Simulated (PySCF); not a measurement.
**C₃H₅F: calculation and literature**

Atom-mapped SMILES (the numbers label the heavy atoms): `[F:1][CH:2]1[CH2:3][CH2:4]1`; H(Xn) means a hydrogen on atom n. Ha(C3), Ha(C4) are cis to F1 on the ring; Hb(C3), Hb(C4) are trans to F1 on the ring.

The experiment to reproduce: δ $^{19}$F F1 -212.6 ppm (measured; G. Saielli, R. Bini, A. Bagno, Computational 19F NMR. 2. Organic compounds, RSC Adv. 2014, ESI (exp. from Berger-Braun-Kalinowski 1994 and Everett 1995)).
δ $^{1}$H H(C2) 4.32 ppm (measured; solution, not stated per compound (mostly CDCl3 or CCl4); Pretsch, Buehlmann, Badertscher, Structure Determination of Organic Compounds, 4th ed. (2009)). Coupling constants: $^{3}J$(H(C2),Hb(C3)) (cis) 5.9 Hz, $^{3}J$(H(C2),Ha(C3)) (trans) 2.4 Hz, $^{2}J$(Hb(C3),Ha(C3)) -6.7 Hz.

- geometry from GFN2-xTB
- GIAO PBE0/pcSseg-1 shieldings
- couplings computed with B3LYP/pcJ-1
- run in PySCF 2.14
- a single conformation, non-relativistic, fast rotation and ring inversion assumed for equivalent nuclei, in vacuum

Question: What does the calculation give, and how does it compare?

Answer: 
Reference values: measured (G. Saielli, R. Bini, A. Bagno, Computational 19F NMR. 2. Organic compounds, RSC Adv. 2014, ESI (exp. from Berger-Braun-Kalinowski 1994 and Everett 1995)).
```
atoms             quantity  reference  computed  computed, scaled
   F1  δ $^{19}$F vs CFCl3     -212.6    -237.5            -208.0
```

Reference values: measured (solution, not stated per compound (mostly CDCl3 or CCl4); Pretsch, Buehlmann, Badertscher, Structure Determination of Organic Compounds, 4th ed. (2009)).
```
atoms   quantity  reference  computed  computed, scaled
H(C2)  δ $^{1}$H       4.32      4.59              4.42
```

Computed shifts are σ(ref) − σ with the named reference compound (TMS for H and C) calculated as an isolated molecule at the same level. The measured values may be among those fitted. Expected solution values come from regression of measured δ (H and C: mostly CDCl3, vs TMS) on computed σ: $^{1}$H (scatter 0.17 ppm rms, 0.18 ppm with the 4 outliers that the fit left out); $^{19}$F (scatter 6.0 ppm rms, 7.0 ppm with the 5 outliers that the fit left out vs CFCl3, solution or neat liquid, with a term for F on sp3 carbon). Occasional misses reach two or three times the rms, and more in compound classes unlike the fitted ones.

Coupling constants in Hz:
```tsv
coupling	reference	computed	source
$^{3}J$(H(C2),Hb(C3)) cis	5.9	6.8	measured; solution (compiled); Pretsch, Buehlmann, Badertscher, Structure Determination of Organic Compounds, 4th ed., Springer 2009
$^{3}J$(H(C2),Ha(C3)) trans	2.4	2.6	measured; solution (compiled); Pretsch, Buehlmann, Badertscher, Structure Determination of Organic Compounds, 4th ed., Springer 2009
$^{2}J$(Hb(C3),Ha(C3))	-6.7	-8.1	measured; solution (compiled); Pretsch, Buehlmann, Badertscher, Structure Determination of Organic Compounds, 4th ed., Springer 2009
```

5 of the 10 published NMR values on file for this molecule are compared.

Unscaled 3J(H,H) at this level run about 10 % above measured values.

Wall times with 9 atoms in the input: PBE0/pcSseg-1 NMR shielding, 6.7 s; B3LYP/pcJ-1 indirect spin-spin coupling, 18 s. They ran on one thread (processor not recorded). This isn't a like-for-like benchmark.
